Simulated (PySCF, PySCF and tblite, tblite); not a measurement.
# C3H4ClN: a path driven as rotation about a bond, and NMR exchange

How fast is rotation about a bond in C3H4ClN (`[H]/N=C\C(=C)Cl`), and when do the exchanging lines merge?

Computed with tblite 0.8.0 (tight binding) and PySCF 2.14.0 (DFT, with response routines of our own); each step states its level. Atoms count from 0 throughout.

## 1. The starting structure

9 atoms, charge 0, multiplicity 1; geometry from: force field or distance geometry start.

Bonds of the start (Å): C0–C1 1.32, C0–H5 1.09, C0–H6 1.09, C1–C3 1.48, C1–Cl2 1.73, C3–H7 1.09, C3–N4 1.29, N4–H8 1.02.

## 2. GFN2-xTB relaxation, start minimum

What the job is given:

```
{"job": {"xc": "GFN2-xTB", "basis": "xTB", "kind": "relax"}, "charge": 0, "multiplicity": 1}
C     -1.510600     0.147600     0.050600
C     -0.215500     0.273200     0.284900
Cl     0.396700     1.290300     1.541300
C      0.771800    -0.485700    -0.522700
N      2.055700    -0.465700    -0.369000
H     -1.907400    -0.495700    -0.734500
H     -2.248400     0.705400     0.632100
H      0.356800    -1.135400    -1.297900
H      2.314500     0.171900     0.390000
```

Command:

```bash
$ OMP_NUM_THREADS=1 python ens_run.py task.json out
```

The driver reads the study from task.json and runs its stages one after another.

Log:

```text
step      E/eV     max force
  0    -431.76958    2.504
  1    -431.80318    2.406
  2    -431.84489    0.288
  3    -431.84888    0.206
  4    -431.85208    0.182
  5    -431.85341    0.117
  6    -431.85490    0.099
  7    -431.85557    0.111
  8    -431.85626    0.079
  9    -431.85657    0.055
 10    -431.85678    0.043
 11    -431.85696    0.047
 12    -431.85710    0.040
 13    -431.85716    0.022
 14    -431.85718    0.016
 15    -431.85720    0.018
 16    -431.85723    0.018
 17    -431.85725    0.013
 18    -431.85726    0.009
 19    -431.85727    0.008
 20    -431.85727    0.007
 21    -431.85727    0.003
 22    -431.85727    0.002
```

Relaxing gained 0.088 eV and moved the atoms by 0.03 Å on average (rms).

## 3. Relaxed scan, rotation

What the job is given:

```
{"job": {"xc": "GFN2-xTB", "basis": "xTB", "coordinate": [["t", [0, 1, 3, 4], 0.25], ["t", [0, 1, 3, 7], 0.25], ["t", [2, 1, 3, 4], 0.25], ["t", [2, 1, 3, 7], 0.25]], "kind": "drive"}, "charge": 0, "multiplicity": 1}
C     -1.535475     0.155629     0.051702
C     -0.228177     0.251427     0.270203
Cl     0.385698     1.283156     1.524795
C      0.784588    -0.481076    -0.501918
N      2.031430    -0.457318    -0.369044
H     -1.912541    -0.484798    -0.726390
H     -2.257834     0.702635     0.631699
H      0.379226    -1.119008    -1.282332
H      2.366647     0.155346     0.376104
```

Log:

```text
point  coordinate     E/eV
  0    -75.100     -431.84377
  1    -60.300     -431.80762
  2    -45.400     -431.75675
  3    -30.300     -431.70698
  4    -15.100     -431.67599
  5      0.200     -431.67361
  6     15.400     -431.69745
  7     30.500     -431.73811
  8     45.400     -431.77967
  9     60.300     -431.80827
 10     75.200     -431.81918
 11     90.100     -431.82085
```

The highest point is number 5, 3.9 kcal/mol above the first.

## 4. Nudged elastic band, leg 1

Changed since step 3:

```diff
@@ -1,2 +1,2 @@
-{"job": {"xc": "GFN2-xTB", "basis": "xTB", "coordinate": [["t", [0, 1, 3, 4], 0.25], ["t", [0, 1, 3, 7], 0.25], ["t", [2, 1, 3, 4], 0.25], ["t", [2, 1, 3, 7], 0.25]], "kind": "drive"}, "charge": 0, "multiplicity": 1}
+{"job": {"xc": "GFN2-xTB", "basis": "xTB", "kind": "neb"}, "charge": 0, "multiplicity": 1}
 C     -1.535475     0.155629     0.051702
```

Log:

```text
image   E - E0 / eV
  0       0.0000
  1       0.0559
  2       0.1573
  3       0.1821
  4       0.1168
  5       0.0480
  6       0.0364
```

The highest point is number 3, 4.2 kcal/mol above the first.

## 5. Saddle search, leg 1

What the job is given:

```
{"job": {"xc": "GFN2-xTB", "basis": "xTB", "kind": "saddle"}, "charge": 0, "multiplicity": 1}
C     -1.420133    -0.043290     0.317202
C     -0.241038     0.490238     0.056931
Cl     0.180305     2.090817     0.598523
C      0.878404    -0.149624    -0.680609
N      1.784111    -0.866409    -0.199496
H     -1.663528    -1.031040    -0.033970
H     -2.170912     0.479471     0.883416
H      0.929639     0.058592    -1.747445
H      1.723153    -1.028755     0.805448
```

Log:

```text
step      E/eV     max force
  0    -431.67515   0.0357
  1    -431.67151   0.0972
  2    -431.67400   0.0257
  3    -431.67195   0.0447
  4    -431.67129   0.0515
  5    -431.67144   0.0049
  6    -431.67143   0.0000
lowest wavenumbers (cm-1): -113.6 206.6 246.8 337.8 577.2 630.2
```

Point group C1; 1 imaginary mode, 114i cm⁻¹, carried by N4, H7, H8, C3. Steps downhill from it reached both ends.

## 6. DFT refinement, start: PBE0-D3(BJ)/def2-SVP

What the job is given:

```
{"job": {"xc": "PBE0", "basis": "def2-SVP", "kind": "refine"}, "charge": 0, "multiplicity": 1}
C     -1.535475     0.155629     0.051702
C     -0.228177     0.251427     0.270203
Cl     0.385698     1.283156     1.524795
C      0.784588    -0.481076    -0.501918
N      2.031430    -0.457318    -0.369044
H     -1.912541    -0.484798    -0.726390
H     -2.257834     0.702635     0.631699
H      0.379226    -1.119008    -1.282332
H      2.366647     0.155346     0.376104
```

Log:

```text
step      E/eV     max force
  0    -17170.74738   1.1373
  1    -17170.79017   0.1946
  2    -17170.79099   0.0390
  3    -17170.79105   0.0065
```

Wall time 11 s (1 thread of Intel Xeon 6975P-C, shared host); peak memory 0.48 GiB.

The energy fell by 0.044 eV, and the atoms moved 0.03 Å (root mean square).

DFT refinement, saddle of leg 1: PBE0-D3(BJ)/def2-SVP:

What the job is given:

```
{"job": {"xc": "PBE0", "basis": "def2-SVP", "kind": "refine"}, "charge": 0, "multiplicity": 1}
C     -1.435084    -0.027826     0.289314
C     -0.237414     0.484483     0.073644
Cl     0.225156     2.041470     0.699025
C      0.862160    -0.175449    -0.676676
N      1.810899    -0.835958    -0.198275
H     -1.690145    -0.994612    -0.108809
H     -2.186182     0.486888     0.861556
H      0.840146    -0.053778    -1.757677
H      1.810465    -0.925218     0.817899
```

Log:

```text
step      E/eV     max force
  0    -17170.39064   1.2753
  1    -17170.43798   0.2760
  2    -17170.43959   0.0322
  3    -17170.43966   0.0070
```

Wall time 11 s (1 thread of Intel Xeon 6975P-C, shared host); peak memory 0.48 GiB.

Gain 0.049 eV; displacement 0.04 Å root mean square.

**DFT refinement, end: PBE0-D3(BJ)/def2-SVP**

What the job is given:

```
{"job": {"xc": "PBE0", "basis": "def2-SVP", "kind": "refine"}, "charge": 0, "multiplicity": 1}
C     -1.180877    -0.063152     0.583243
C     -0.225379     0.609581    -0.051279
Cl    -0.428409     2.297084    -0.399231
C      1.052720     0.044529    -0.512955
N      1.465721    -1.135480    -0.399212
H     -1.069017    -1.111070     0.804506
H     -2.096262     0.403493     0.899397
H      1.714792     0.744998    -1.013345
H      0.834647    -1.781802     0.071772
```

Log:

```text
step      E/eV     max force
  0    -17170.57113   1.0748
  1    -17170.61109   0.1587
  2    -17170.61161   0.0201
  3    -17170.61169   0.0118
```

Wall time 11 s (1 thread of Intel Xeon 6975P-C, shared host); peak memory 0.48 GiB.

Relaxing gained 0.041 eV and moved the atoms by 0.03 Å on average (rms).

## 7. Shieldings, start: CAM-B3LYP/pcSseg-1

What the job is given:

```
{"job": {"kind": "nmr", "xc": "CAM-B3LYP", "basis": "pcSseg-1", "pop": false}, "charge": 0, "multiplicity": 1}
C     -1.529761     0.157396     0.053442
C     -0.215797     0.255594     0.277805
Cl     0.407074     1.283087     1.530473
C      0.792114    -0.487147    -0.506719
N      2.050928    -0.463904    -0.376871
H     -1.886632    -0.499028    -0.743795
H     -2.261753     0.712588     0.641397
H      0.351464    -1.127016    -1.289580
H      2.305923     0.174423     0.388670
```

Log:

```text
coarse grid: 8424 points
cycle   1  E = -631.4292024519  dE =  6.860e-01  |g| = 4.694e-01  |ddm| = 2.787e+00
cycle   2  E = -631.3848646382  dE =  4.434e-02  |g| = 6.897e-01  |ddm| = 1.165e+00
cycle   3  E = -631.4860300368  dE = -1.012e-01  |g| = 4.458e-02  |ddm| = 6.750e-01
cycle   4  E = -631.4865126707  dE = -4.826e-04  |g| = 2.333e-02  |ddm| = 6.570e-02
cycle   5  E = -631.4866198904  dE = -1.072e-04  |g| = 8.994e-03  |ddm| = 3.236e-02
cycle   6  E = -631.4866398558  dE = -1.997e-05  |g| = 2.854e-03  |ddm| = 1.063e-02
cycle   7  E = -631.4866419130  dE = -2.057e-06  |g| = 6.527e-04  |ddm| = 4.370e-03
final grid: 77856 points
cycle   8  E = -631.5203167690  dE = -1.372e-05  |g| = 2.642e-03  |ddm| = 1.191e-02
cycle   9  E = -631.5203172195  dE = -4.506e-07  |g| = 2.336e-03  |ddm| = 5.176e-03
cycle  10  E = -631.5203185036  dE = -1.284e-06  |g| = 2.573e-04  |ddm| = 2.371e-03
cycle  11  E = -631.5203185143  dE = -1.069e-08  |g| = 1.241e-04  |ddm| = 3.034e-04
cycle  12  E = -631.5203185176  dE = -3.261e-09  |g| = 3.903e-05  |ddm| = 1.172e-04
cycle  13  E = -631.5203185179  dE = -3.445e-10  |g| = 1.062e-05  |ddm| = 4.921e-05
converged SCF energy = -631.5203185179

GIAO shielding tensors (ppm)
atom      isotropic    diamagn.    paramagn.     s11        s22        s33       span
  0 C       51.042     253.152    -202.110    -60.460     64.997    148.588    209.047
  1 C       28.519     258.251    -229.732    -78.401     65.348     98.611    177.012
  2 Cl     767.885    1148.147    -380.262    517.367    790.753    995.535    478.168
  3 C       12.834     249.158    -236.324   -103.817     34.283    108.035    211.852
  4 N      -99.090     323.822    -422.912   -422.179   -132.415    257.325    679.504
  5 H       25.562      30.378      -4.816     22.532     24.669     29.484      6.952
  6 H       25.284      29.131      -3.847     22.355     23.502     29.996      7.640
  7 H       23.726      29.764      -6.038     21.628     22.923     26.626      4.999
  8 H       20.650      33.493     -12.843     10.608     21.890     29.453     18.845
```

It took 5.5 s on 1 thread of Intel Xeon 6975P-C, shared host; peak memory 0.55 GiB.

In short: HOMO -9.16 eV, LUMO -0.59 eV; dipole 2.60 D.

## 8. Shieldings, saddle of leg 1: CAM-B3LYP/pcSseg-1

What the job is given:

```
{"job": {"kind": "nmr", "xc": "CAM-B3LYP", "basis": "pcSseg-1", "pop": false}, "charge": 0, "multiplicity": 1}
C     -1.430439    -0.031051     0.289341
C     -0.217864     0.481101     0.086870
Cl     0.237426     2.031705     0.729780
C      0.869747    -0.186259    -0.688414
N      1.829292    -0.850126    -0.198159
H     -1.683481    -1.004772    -0.136945
H     -2.184635     0.497237     0.875661
H      0.817128    -0.074186    -1.785617
H      1.762826    -0.863650     0.827483
```

Log:

```text
coarse grid: 8424 points
cycle   1  E = -631.4161102730  dE =  6.621e-01  |g| = 4.834e-01  |ddm| = 2.755e+00
cycle   2  E = -631.3643797324  dE =  5.173e-02  |g| = 7.240e-01  |ddm| = 9.256e-01
cycle   3  E = -631.4749917162  dE = -1.106e-01  |g| = 4.534e-02  |ddm| = 5.375e-01
cycle   4  E = -631.4755091499  dE = -5.174e-04  |g| = 2.323e-02  |ddm| = 6.626e-02
cycle   5  E = -631.4756178210  dE = -1.087e-04  |g| = 8.014e-03  |ddm| = 2.862e-02
cycle   6  E = -631.4756325142  dE = -1.469e-05  |g| = 2.975e-03  |ddm| = 9.649e-03
cycle   7  E = -631.4756346948  dE = -2.181e-06  |g| = 7.362e-04  |ddm| = 3.575e-03
final grid: 77856 points
cycle   8  E = -631.5095026286  dE = -1.299e-05  |g| = 2.774e-03  |ddm| = 8.861e-03
cycle   9  E = -631.5095029136  dE = -2.850e-07  |g| = 2.663e-03  |ddm| = 4.659e-03
cycle  10  E = -631.5095045124  dE = -1.599e-06  |g| = 3.286e-04  |ddm| = 2.367e-03
cycle  11  E = -631.5095045312  dE = -1.887e-08  |g| = 1.647e-04  |ddm| = 2.922e-04
cycle  12  E = -631.5095045368  dE = -5.571e-09  |g| = 4.618e-05  |ddm| = 1.524e-04
cycle  13  E = -631.5095045373  dE = -4.549e-10  |g| = 1.777e-05  |ddm| = 5.533e-05
converged SCF energy = -631.5095045373

GIAO shielding tensors (ppm)
atom      isotropic    diamagn.    paramagn.     s11        s22        s33       span
  0 C       58.854     252.986    -194.132    -53.559     78.318    151.802    205.361
  1 C       29.693     258.951    -229.258    -96.590     65.750    119.918    216.508
  2 Cl     675.558    1147.147    -471.589    473.571    570.964    982.141    508.570
  3 C        4.383     250.143    -245.760   -120.830     18.984    114.995    235.825
  4 N     -120.451     322.723    -443.174   -448.620   -142.877    230.144    678.764
  5 H       25.989      30.428      -4.439     22.601     25.165     30.200      7.599
  6 H       25.717      29.340      -3.623     22.502     24.408     30.242      7.741
  7 H       23.115      28.247      -5.132     21.073     22.257     26.014      4.941
  8 H       21.131      33.212     -12.081     10.068     25.086     28.238     18.170
```

Run time: 5.5 s. Hardware: 1 thread of Intel Xeon 6975P-C, shared host; peak memory 0.54 GiB.

In short: HOMO -9.13 eV, LUMO 0.16 eV; dipole 2.13 D.

## 9. Shieldings, end: CAM-B3LYP/pcSseg-1

What the job is given:

```
{"job": {"kind": "nmr", "xc": "CAM-B3LYP", "basis": "pcSseg-1", "pop": false}, "charge": 0, "multiplicity": 1}
C     -1.189127    -0.073425     0.582597
C     -0.224587     0.603212    -0.047008
Cl    -0.405626     2.296840    -0.382158
C      1.065578     0.036936    -0.525002
N      1.484968    -1.151447    -0.396213
H     -1.067302    -1.140197     0.787279
H     -2.112228     0.409726     0.904150
H      1.709044     0.762910    -1.047318
H      0.807216    -1.736373     0.106569
```

Log:

```text
coarse grid: 8424 points
cycle   1  E = -631.4240101847  dE =  6.716e-01  |g| = 4.713e-01  |ddm| = 2.788e+00
cycle   2  E = -631.3792456973  dE =  4.476e-02  |g| = 6.919e-01  |ddm| = 1.030e+00
cycle   3  E = -631.4802139275  dE = -1.010e-01  |g| = 4.976e-02  |ddm| = 6.055e-01
cycle   4  E = -631.4808469926  dE = -6.331e-04  |g| = 2.376e-02  |ddm| = 7.596e-02
cycle   5  E = -631.4809669650  dE = -1.200e-04  |g| = 7.005e-03  |ddm| = 3.103e-02
cycle   6  E = -631.4809792940  dE = -1.233e-05  |g| = 2.627e-03  |ddm| = 1.076e-02
cycle   7  E = -631.4809809946  dE = -1.701e-06  |g| = 7.372e-04  |ddm| = 3.498e-03
final grid: 77856 points
cycle   8  E = -631.5146017630  dE = -1.368e-05  |g| = 2.917e-03  |ddm| = 1.033e-02
cycle   9  E = -631.5146019333  dE = -1.703e-07  |g| = 2.884e-03  |ddm| = 5.632e-03
cycle  10  E = -631.5146038028  dE = -1.869e-06  |g| = 3.733e-04  |ddm| = 2.742e-03
cycle  11  E = -631.5146038286  dE = -2.586e-08  |g| = 1.479e-04  |ddm| = 3.374e-04
cycle  12  E = -631.5146038333  dE = -4.688e-09  |g| = 4.746e-05  |ddm| = 1.505e-04
cycle  13  E = -631.5146038338  dE = -4.418e-10  |g| = 1.698e-05  |ddm| = 5.448e-05
converged SCF energy = -631.5146038338

GIAO shielding tensors (ppm)
atom      isotropic    diamagn.    paramagn.     s11        s22        s33       span
  0 C       61.173     253.372    -192.199    -54.174     72.075    165.617    219.791
  1 C       32.084     258.776    -226.691    -83.215     73.231    106.237    189.451
  2 Cl     691.165    1147.163    -455.998    498.699    567.091   1007.704    509.005
  3 C        8.569     247.699    -239.130   -104.156     31.355     98.508    202.664
  4 N      -89.465     325.809    -415.274   -414.244   -110.961    256.810    671.053
  5 H       25.412      31.754      -6.342     23.071     23.850     29.314      6.243
  6 H       25.538      29.175      -3.637     22.954     23.608     30.052      7.098
  7 H       23.836      28.215      -4.379     21.032     22.039     28.436      7.403
  8 H       20.596      35.157     -14.560     11.542     23.300     26.947     15.406
```

Run time: 5.5 s. Hardware: 1 thread of Intel Xeon 6975P-C, shared host; peak memory 0.55 GiB.

Key values: HOMO -9.08 eV, LUMO -0.80 eV; dipole 2.16 D.

## 10. The path in numbers

What the job is given:

```
{"job": {"smiles": "C=C(Cl)C=N", "charge": 0, "mult": 1, "motion": "rotation", "what": "diene or enone", "atoms": [1, 3], "drives": [{"terms": [["t", [0, 1, 3, 4], 0.25], ["t", [0, 1, 3, 7], 0.25], ["t", [2, 1, 3, 4], 0.25], ["t", [2, 1, 3, 7], 0.25]], "by": 180, "n": 12}], "study": "path", "level": {"kind": "nmr", "xc": "CAM-B3LYP", "basis": "pcSseg-1"}, "fields": [90, 200, 500], "first": 0, "seed": 855, "refine": {"xc": "PBE0", "basis": "def2-SVP"}, "kind": "path"}, "charge": 0, "multiplicity": 1}
C     -1.535475     0.155629     0.051702
C     -0.228177     0.251427     0.270203
Cl     0.385698     1.283156     1.524795
C      0.784588    -0.481076    -0.501918
N      2.031430    -0.457318    -0.369044
H     -1.912541    -0.484798    -0.726390
H     -2.257834     0.702635     0.631699
H      0.379226    -1.119008    -1.282332
H      2.366647     0.155346     0.376104
```

Log:

```text
stationary points (kcal/mol above the start)
  n  kind          group   xTB      DFT    lowest mode
  0  minimum      Cs       0.00     0.00     114.5
  1  saddle       C1       4.29     6.78    -113.6
  2  minimum      Cs       0.84     3.62      28.2

GFN2-xTB energies: T/K, barrier G, reaction G (kcal/mol), k forward, k back (1/s)
 150.00     4.09     0.61   6.83e+06   5.21e+07
 200.00     4.15     0.57   2.43e+08   1.02e+09
 250.00     4.22     0.54   2.13e+09   6.32e+09
 298.15     4.30     0.52   8.72e+09   2.09e+10
 350.00     4.40     0.49    2.6e+10   5.29e+10
 400.00     4.51     0.48   5.74e+10   1.04e+11
 500.00     4.75     0.45   1.75e+11   2.75e+11

PBE0-D3(BJ)/def2-SVP energies: T/K, barrier G, reaction G (kcal/mol), k forward, k back (1/s)
 150.00     7.91     3.90       18.7   9.07e+06
 200.00     7.97     3.87   1.64e+04   2.76e+08
 250.00     8.04     3.84   9.77e+05   2.21e+09
 298.15     8.12     3.81   1.39e+07   8.65e+09
 350.00     8.22     3.79   1.07e+08    2.5e+10
 400.00     8.33     3.77   4.71e+08   5.42e+10
 500.00     8.57     3.75   3.75e+09   1.63e+11

CAM-B3LYP/pcSseg-1 + D3(BJ) energies: T/K, barrier G, reaction G (kcal/mol), k forward, k back (1/s)
 150.00     6.58     3.38   1.59e+03   1.35e+08
 200.00     6.64     3.35   4.59e+05    2.1e+09
 250.00     6.71     3.32   1.41e+07   1.12e+10
 298.15     6.80     3.29    1.3e+08   3.37e+10
 350.00     6.90     3.27   7.22e+08   7.97e+10
 400.00     7.00     3.25   2.49e+09   1.49e+11
 500.00     7.24     3.23   1.42e+10   3.66e+11
```

Barriers by level (kcal/mol; entropies in cal/(mol K)). Zero-point and thermal terms come from xTB in every row. ΔG‡ leaves symmetry out; the rate counts equivalent paths (a factor of 2); effective ΔG‡, where given, is the barrier that would give that rate by Eyring's equation alone:

```csv
level,ΔE‡,with zero-point,ΔH‡,ΔS‡,ΔG‡ (298 K),ΔE of reaction,k at 298 K (1/s),effective ΔG‡
GFN2-xTB,4.29,4.01,3.67,-2.1,4.30,0.84,8.7e+09,3.89
PBE0-D3(BJ)/def2-SVP,8.10,7.82,7.49,-2.1,8.12,4.14,1.4e+07,7.71
CAM-B3LYP/pcSseg-1 + D3(BJ),6.78,6.50,6.16,-2.1,6.80,3.62,1.3e+08,6.39
```

Sites that the driver pairs across this motion, and where their lines would merge (no couplings; faster rotations, inversion at nitrogen or exchange between molecules can average them sooner):

```csv
nucleus,sites: shielding (ppm),proton frequency (MHz),spread (Hz),coalescence (K),lines at 298 K
¹³C,C0: 51.0; C0 (end): 61.2,500,1274,not given,–
¹³C,C3: 12.8; C3 (end): 8.6,500,536,not given,–
¹⁵N,N4: -99.1; N4 (end): -89.5,500,488,not given,–
¹³C,C1: 28.5; C1 (end): 32.1,500,448,not given,–
¹H,H6: 25.28; H6 (end): 25.54,500,127,not given,–
¹H,H5: 25.56; H5 (end): 25.41,500,75,not given,–
¹H,H7: 23.73; H7 (end): 23.84,500,55,not given,–
¹H,H8: 20.65; H8 (end): 20.60,500,27,not given,–
```

A dash: the driver gave no coalescence for this row (it judged the minor form too scarce).

Rows that set an atom against itself at the end compare its shielding in the two forms.

## 11. Results

| quantity | value |
| --- | --- |
| barrier (CAM-B3LYP/pcSseg-1 + D3(BJ)) | ΔE‡ 6.8, ΔG‡(298 K) 6.8 kcal/mol |
| barrier (GFN2-xTB) | ΔE‡ 4.3 kcal/mol |
| rate at 298 K | 1.3e+08 s⁻¹ |
| end of the path | 3.6 kcal/mol from the start |

What this shows: The barrier is 6.8 kcal/mol at the DFT level (xTB: 4.3); with thermal terms and the count of paths the DFT value gives a rate of 1.3e+08 s⁻¹ at 298 K. An error of 1.4 kcal/mol changes that rate tenfold.
